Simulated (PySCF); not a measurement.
# C2H2ClN (SMILES ClC1=CN1) at CASSCF(10,10)/cc-pVDZ

Aim: the vertical ionisation energy of C2H2ClN at CASSCF(10,10)/cc-pVDZ, from 2 runs. The job is set up through a Python script.

The results are computed with PySCF 2.14.0.

1 further run of the same task is left out (set aside as unsound or not needed).

### 1 The molecule

C2H2ClN has 6 atoms, charge 0, and is taken as a singlet. SMILES: `ClC1=CN1`. Geometry: relaxed at PBE0-D4/def2-TZVP.

Bond lengths: Cl1–C2 1.663 Å, C2–C3 1.270 Å, C2–N4 1.461 Å, C3–N4 1.544 Å, C3–H5 1.072 Å, N4–H6 1.025 Å. Angles: Cl1–C2–C3 154.1°, Cl1–C2–N4 137.1°, C3–C2–N4 68.4°, C2–C3–N4 61.7°, C2–N4–C3 49.9°, C2–C3–H5 158.9°, N4–C3–H5 137.7°, C2–N4–H6 107.8°, C3–N4–H6 107.7°.

### 2 The energy at CASSCF(10,10)/cc-pVDZ

input.py

```python
# ClC1=CN1
import numpy
from pyscf import gto, scf, mp, mcscf

mol = gto.Mole()
mol.atom = '''
Cl     0.143808     4.144358     1.090939
C      0.092975     1.074309     0.425188
C      0.940706    -1.169174     0.518730
N     -1.693384    -0.733214    -0.655924
H      2.075486    -2.738213     1.114183
H     -1.479845    -0.699199    -2.580421
'''
mol.unit = 'bohr'
mol.spin = 0
mol.basis = 'cc-pvdz'
mol.max_memory = 1860
mol.verbose = 3
mol.build()

hf = scf.RHF(mol)
hf.conv_tol = 1e-10
hf.kernel()
if not hf.converged:
    hf = hf.newton().run(hf.mo_coeff, hf.mo_occ)

pt = mp.MP2(scf.addons.convert_to_uhf(hf)).run()
noons, natorbs = mcscf.addons.make_natural_orbitals(pt)
print('natural occupations', numpy.round(noons[:40], 4))
cas = mcscf.CASSCF(hf, 10, 10)
cas.fix_spin_(ss=0.0)
cas.natorb = True
cas.kernel(natorbs)
e_tot = cas.e_tot
print('Final energy', e_tot)
```

Run with:

```
$ OMP_NUM_THREADS=1 python input.py
```

Output:

```text
converged SCF energy = -590.704441592331
E(UMP2) = -591.280956851904  E_corr = -0.576515259572687
E(SCS-UMP2) = -591.263062225849  E_corr = -0.558620633517539
natural occupations [2.     1.9999 1.9999 1.9998 1.9998 1.9998 1.9998 1.9998 1.9874 1.9837
 1.9766 1.9685 1.9665 1.9664 1.9651 1.9551 1.9458 1.9404 1.9282 0.056
 0.0454 0.036  0.0336 0.0219 0.0215 0.0158 0.0149 0.0137 0.0131 0.0124
 0.0122 0.0108 0.0095 0.0087 0.0086 0.0083 0.0078 0.007  0.0064 0.0059]
CASSCF energy = -590.849007666892
CASCI E = -590.849007666892  E(CI) = -23.4749779538687  S^2 = 0.0000000
Final energy -590.8490076668919
```

It took 23 s on 1 thread of Arm Neoverse V1, shared host; peak memory 0.22 GiB.

### 3 The doublet cation, same level

input.xyz

```xyz
6

Cl     0.076100     2.193100     0.577300
C      0.049200     0.568500     0.225000
C      0.497800    -0.618700     0.274500
N     -0.896100    -0.388000    -0.347100
H      1.098300    -1.449000     0.589600
H     -0.783100    -0.370000    -1.365500
```

input.py

```python
import numpy
from pyscf import gto, scf, mp, mcscf

system = gto.M(
    atom='input.xyz',
    verbose=3,
    spin=1,
    basis='cc-pvdz',
    charge=1,
    max_memory=1860,
)

mf = scf.ROHF(system)
mf.conv_tol = 1e-10
mf.kernel()
if not mf.converged:
    mf = mf.newton().run(mf.mo_coeff, mf.mo_occ)

pt = mp.MP2(scf.addons.convert_to_uhf(mf)).run()
noons, natorbs = mcscf.addons.make_natural_orbitals(pt)
print('natural occupations', numpy.round(noons[:40], 4))
cas = mcscf.CASSCF(mf, 10, 9)
cas.fix_spin_(ss=0.75)
cas.natorb = True
cas.kernel(natorbs)
etot = cas.e_tot
print('Final energy', etot)
```

Run with:

```
$ OMP_NUM_THREADS=1 python input.py
```

Output:

```text
converged SCF energy = -590.411358782094
E(UMP2) = -590.967948175373  E_corr = -0.556589393279294
E(SCS-UMP2) = -590.948442643254  E_corr = -0.537083861159715
natural occupations [2.     1.9999 1.9999 1.9998 1.9998 1.9998 1.9998 1.9998 1.9871 1.9832
 1.9757 1.9699 1.9655 1.9615 1.9547 1.9487 1.9399 1.9338 1.0015 0.0524
 0.0376 0.0371 0.0342 0.0199 0.0182 0.014  0.0135 0.0126 0.0121 0.0121
 0.0108 0.0097 0.0086 0.008  0.0075 0.0071 0.0068 0.006  0.0055 0.005 ]
CASSCF energy = -590.551795610499
CASCI E = -590.551795610499  E(CI) = -22.3404888531096  S^2 = 0.7500000
Final energy -590.551795610499
```

Run time: 21 s. Hardware: 1 thread of Arm Neoverse V1, shared host; peak memory 0.22 GiB.

### 4 Results

Level: CASSCF(10,10)/cc-pVDZ.

| quantity | value |
| --- | --- |
| singlet C2H2ClN: total energy | -590.84901 Eh |
| singlet C2H2ClN: dipole moment (Hartree–Fock density) | 1.93 D |
| singlet C2H2ClN: HOMO energy (Hartree–Fock orbitals) | -9.07 eV |
| singlet C2H2ClN: LUMO energy (Hartree–Fock orbitals) | 4.00 eV |
| singlet C2H2ClN: HOMO–LUMO gap (Hartree–Fock orbitals) | 13.08 eV |
| doublet cation: total energy | -590.55180 Eh |
| vertical ionisation energy (to the doublet cation) | 8.088 eV |

In words: The vertical ionisation energy comes to 8.09 eV (780 kJ/mol). Mulliken charges (doublet cation) of the mean-field density run from -0.05 on N4 to +0.31 on C3; they depend strongly on the basis.
